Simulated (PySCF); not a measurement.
C5H4S.
Geometry (PBE0-D3(BJ)/def2-SVP, Å), atoms numbered from 1 in this order:
```xyz
10
C5H4S angstrom
C      2.8660   -0.3537    0.0064
C      1.6590   -0.4928   -0.0175
C      0.2587   -0.6781   -0.0522
C     -0.6479    0.2788    0.2719
C     -2.0644    0.0271    0.2183
S     -3.2176    1.1111    0.5979
H      3.9328   -0.2244    0.0293
H     -0.1007   -1.6676   -0.3628
H     -0.3204    1.2742    0.5859
H     -2.3464   -0.9893   -0.1055
```

Computed, not measured: PBE0-D3(BJ)/def2-SVP geometry optimisation, gas phase in PySCF.

Take the most abundant isotopes and a rigid rotor. The values belong to one conformer with, in the numbering `[CH:1]#[C:2]/[CH:3]=[CH:4]/[CH:5]=[S:6]`, C3–C4–C5–S6 180°.

Give the principal moments of inertia and the rotational constants in MHz.

Ia = 20.03, Ib = 518.46, Ic = 538.49 u·Å²; 505379 MHz·u·Å²/I gives A = 25230, B = 974.8, C = 938.5 MHz.

Classify the top.

A near-prolate asymmetric top. Ray's parameter κ = (2B − A − C)/(A − C) = -0.997; −1 is the prolate and +1 the oblate limit.

What does the inertial defect say?

Planar: Δ = Ic − Ia − Ib = 0.00 u·Å². For a rigid frame Δ = −2 Σ m c², so it vanishes when all atoms lie in the ab plane; here none is more than 0.01 Å from it.

Which lines would a microwave search look for?

The dipole components are |μa| = 2.83 D, |μb| = 0.75 D, |μc| = 0.00 D; the mirror of this Cs structure is the ab plane, so μc vanishes by symmetry and there are no c-type lines. The squared components, which scale the intensities, stand as 1.00 : 0.07 (a : b). Some lines, for components of 0.1 D or more:

| type | branch | J(Ka,Kc) | MHz | lower level (cm⁻¹) |
| --- | --- | --- | --- | --- |
| a | R | 1(0,1) ← 0(0,0) | 1913 | 0.000 |
| a | R | 2(1,2) ← 1(1,1) | 3790 | 0.873 |
| a | R | 2(1,1) ← 1(1,0) | 3863 | 0.874 |
| a | R | 5(0,5) ← 4(0,4) | 9566 | 0.638 |
| a | R | 5(2,4) ← 4(2,3) | 9566 | 3.877 |
| b | Q | 3(1,2) ← 3(0,3) | 24382 | 0.383 |
| b | R | 4(1,4) ← 3(0,3) | 31745 | 0.383 |
| b | R | 2(2,1) ← 1(1,0) | 76628 | 0.874 |
| b | R | 4(3,1) ← 3(2,2) | 129019 | 3.622 |
| b | R | 5(3,2) ← 4(2,3) | 130933 | 3.877 |
| b | R | 5(5,1) ← 4(4,0) | 228025 | 13.593 |

No frequency check. Constants of a rigid frame at the computed geometry: no zero-point averaging, no centrifugal distortion.

Cost: the PBE0-D3(BJ)/def2-SVP geometry optimisation behind this (10 atoms in its input) took 24 s (wall time) on one thread (processor not recorded).
